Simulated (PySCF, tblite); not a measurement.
## formic acid and dinitrogen

A gas-phase complex of formic acid and dinitrogen; neutral, singlet. The structure comes from a short search (6 tight-binding starts) and was relaxed by PBE0-D3(BJ)/def2-TZVPD; another way of binding may lie lower. No frequency run checks that it is a minimum.

Parts: 1 = formic acid (O=CO), atoms 1–5; 2 = dinitrogen (N#N), atoms 6–7.

```xyz
7

O     0.673   -0.540   -0.014
C    -0.622   -0.356    0.239
O    -1.177    0.703    0.263
H     1.071    0.332   -0.172
H    -1.110   -1.323    0.424
N     1.853    3.482   -0.597
N     1.753    2.404   -0.485
```
Atom numbers follow the order of the file, from 1.

Contacts between parts, classed by geometry: H4···N7 2.204 Å (hydrogen bond, 174°).

Interaction energies are complex less parts, with the parts frozen as they stand in it; counterpoise-corrected, in kcal/mol (PySCF). The CCSD(T) estimate is Hartree-Fock/aug-cc-pVQZ, plus the MP2 correlation part extrapolated as X⁻³ from aug-cc-pVTZ and aug-cc-pVQZ, plus CCSD(T) less MP2 in aug-cc-pVDZ; noble-gas cores are frozen. It isn't the exact limit.

```tsv
level	interaction	superposition error removed
Hartree-Fock/aug-cc-pVQZ	-0.41	-
wB97M-D3(BJ)/def2-TZVPD	-1.82	-0.08
PBE0-D3(BJ)/def2-TZVPD	-2.06	-0.07
MP2/aug-cc-pVQZ	-2.06	-0.28
```

(1) What does CCSD(T) at its estimated basis limit give, and which of these levels comes nearest?

(2) What holds them together? Decompose the wB97M-D3(BJ)/def2-TZVPD energy: frozen parts, their antisymmetrised product, then relaxation.

The parts were also relaxed and run alone, at the levels used for the complex: shieldings by PBE0/pcSseg-2; core levels by delta-SCF with SCAN, pcX-2 on the ionised atom and pcseg-1 elsewhere, spin-free X2C.

Values alone: O1–H4 bond (Å): 0.969; shielding of H4 (ppm): 25.38; shielding of N7 (ppm): -86.7; shielding of O1 (ppm): 117.3; O1 1s core level (eV): 540.74; C2 1s core level (eV): 295.66.

(3) What does binding change?

Results:

(1) -1.96 kcal/mol. wB97M-D3(BJ)/def2-TZVPD and PBE0-D3(BJ)/def2-TZVPD and MP2/aug-cc-pVQZ come equally near, within the error of the estimate; the errors are Hartree-Fock/aug-cc-pVQZ +1.54, wB97M-D3(BJ)/def2-TZVPD +0.13, PBE0-D3(BJ)/def2-TZVPD -0.11, MP2/aug-cc-pVQZ -0.10.

(2) electrostatic -2.7, Pauli repulsion +3.1, orbital relaxation -1.5, dispersion correction -0.8 kcal/mol, which sum to the value before the counterpoise correction; the Pauli term holds the exchange-correlation of the frozen density too. Of the attraction, 54 % is electrostatic, 30 % is orbital relaxation, 15 % is dispersion correction.

(3) 
```tsv
property	alone	in the complex	change
O1–H4 bond (Å)	0.969	0.971	+0.002
shielding of H4 (ppm)	25.38	24.71	-0.67
shielding of N7 (ppm)	-86.7	-77.4	+9.3
shielding of O1 (ppm)	117.3	116.3	-0.9
O1 1s core level (eV)	540.74	540.37	-0.37
C2 1s core level (eV)	295.66	295.45	-0.21
```

The core-hole state of C2 is spin-contaminated (⟨S²⟩ 0.80 against 0.75 for a pure doublet), so that value and differences from it are less sure.
